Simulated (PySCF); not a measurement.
Screening by computed properties: pick the candidate that meets the target.

All species are isolated and taken at one optimised geometry, non-relativistic unless stated; the electronic structure was computed with PySCF and density fitting.

Dipoles, sizes and rotational constants follow the conformer. The torsions of the flexible species, by atom-mapped SMILES:
- `[OH:1][CH2:2][c:3]1[cH:4][cH:5][cH:6][cH:7][cH:8]1`: O1–C2–C3–C4 -29°, H–O1–C2–C3 -56°
- `[CH3:1][c:2]1[cH:3][cH:4][cH:5][cH:6][c:7]1[OH:8]`: H–O8–C7–C6 180°
- `[N:1]#[C:2][SiH2:3][SiH2:4][C:5]#[N:6]`: C2–Si3–Si4–C5 -65°
- `[CH3:1][SiH2:2][OH:3]`: H–O3–Si2–C1 67°

(1) Wanted: smallest rotational constant above 1.25 GHz (PBE0-D3(BJ)/def2-SVP) and lowest singlet excitation above 7 eV (TDDFT PBE0/def2-SVPD), at PBE0-D3(BJ)/def2-SVP geometries. Which candidate meets both?
A. `OCc1ccccc1`
B. `Cc1ccccc1O`
C. `O=C=S`
D. `N#C[SiH2][SiH2]C#N`
E. `C[SiH2]O`

(2) Wanted: HOMO energy above -7 eV (PBE0/def2-SVPD) and dipole moment above 1 D (PBE0/def2-SVPD), at PBE0-D3(BJ)/def2-SVP geometries. Which candidate meets both?
A. `O=C=S`
B. `N#C[SiH2][SiH2]C#N`
C. `c1c(c(ccc1)O)C`
D. `OCc1ccccc1`

## Answers

(1) E. Computed values:
```csv
species,smallest rotational constant,lowest singlet excitation
N#C[SiH2][SiH2]C#N,1.091 GHz,6.54 eV
OCc1ccccc1,1.169 GHz,5.37 eV
Cc1ccccc1O,1.329 GHz,5.14 eV
C[SiH2]O,5.338 GHz,7.17 eV
O=C=S,6.086 GHz,5.64 eV
```

(2) C. Computed values:
```csv
species,HOMO energy,dipole moment
N#C[SiH2][SiH2]C#N,-9.26 eV,5.50 D
O=C=S,-8.80 eV,0.72 D
OCc1ccccc1,-7.15 eV,1.46 D
c1c(c(ccc1)O)C,-6.43 eV,1.73 D
```

Wall-clock times with 3 to 16 atoms in the input: PBE0-D3(BJ)/def2-SVP geometry optimisation (5 runs), 2.1 s to 2 min each; TDDFT PBE0/def2-SVPD (5 runs), 2.1 s to 3.2 min each. They ran on one thread of Intel Xeon 6975P-C (where recorded). Each time covers all that its run computed. Some hosts were shared with other jobs, which can slow a run.
